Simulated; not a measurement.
A nudged elastic band was laid between two geometries of H2O + H4Si (8 atoms, charge 0, multiplicity 1).

The calculation used RKS revPBE-D4/def2-SVPD.

| Item | Value |
| --- | --- |
| movable images | 7 |
| climbing image | yes |
| spring | 5.0 eV/Å² |
| optimiser | quadratic models (default) |
| start path | through a guess of the saddle point |
| force threshold | 0.05 eV/Å |
| iteration limit | 60 |
| end points | relaxed |

Image 0:

```xyz
8
Properties=species:S:1:pos:R:3
Si 0.486 0.057 -0.173
H 0.530 -0.019 1.326
H 1.902 0.041 -0.686
H -0.178 1.324 -0.618
H -0.230 -1.140 -0.729
O -2.524 0.025 0.991
H -2.889 -0.832 0.711
H -2.360 -0.085 1.943
```

Image 8:

```xyz
8
Properties=species:S:1:pos:R:3
Si -0.379 -0.158 -0.600
H -0.208 0.897 2.918
H 0.753 -0.910 0.046
H -0.151 1.317 -0.497
H -0.471 -0.577 -2.044
O -1.850 -0.436 0.213
H -2.173 -1.352 0.212
H -0.783 0.590 2.516
```

(1) Which bonds break or form, and what moves?

(2) Give the energies along the band, and the barrier.

(3) What is the geometry of the highest image?

(4) What are the harmonic wavenumbers there?

## Answers

(1) Bonds broken: Si1–H2, O6–H8. Bonds formed: Si1–O6, H2–H8. H2O + H4Si becomes H2 + H4OSi.

(2) It converged. The highest image is number 3 of 0 to 8, 1.62 eV above the first end and 1.92 eV above the last; the last end lies 0.30 eV below the first. A vibrational analysis at the climbing image gives one clearly imaginary mode, 1179i cm⁻¹: a first-order saddle point. The orbitals stay closed-shell, which can raise the energy where a bond breaks towards radicals; this wasn't checked here.

| image | path coordinate (Å) | energy (eV) | Si1–H2 (Å) | O6–H8 (Å) | Si1–O6 (Å) |
| --- | --- | --- | --- | --- | --- |
| 0 | 0.00 | 0.00 | 1.50 | 0.97 | 3.23 |
| 1 | 0.96 | 0.04 | 1.51 | 0.97 | 3.34 |
| 2 | 1.92 | 0.45 | 1.53 | 0.98 | 2.74 |
| 3 | 2.89 | 1.62 | 1.82 | 1.15 | 1.98 |
| 4 | 3.38 | 0.83 | 2.10 | 1.56 | 1.80 |
| 5 | 3.87 | 0.08 | 2.46 | 1.90 | 1.72 |
| 6 | 4.35 | -0.21 | 2.86 | 2.24 | 1.71 |
| 7 | 4.84 | -0.29 | 3.29 | 2.58 | 1.70 |
| 8 | 5.33 | -0.30 | 3.68 | 2.74 | 1.70 |

(3) 
```xyz
8
Properties=species:S:1:pos:R:3
Si -0.177 0.038 -0.146
H -0.129 0.557 1.598
H 1.184 -0.561 0.101
H -0.124 1.447 -0.646
H -0.704 -0.813 -1.289
O -1.918 -0.249 0.753
H -2.219 -1.176 0.842
H -1.176 0.127 1.549
```

(4) 1179i, 125, 408, 498, 601, 812, 853, 890, 930, 978, 1052, 1308, 1616, 1816, 2070, 2130, 2199, 3663 cm⁻¹.

Run time: 3.4 min on 2 threads of Arm Neoverse V2, on a shared host, peak memory 0.14 GiB.
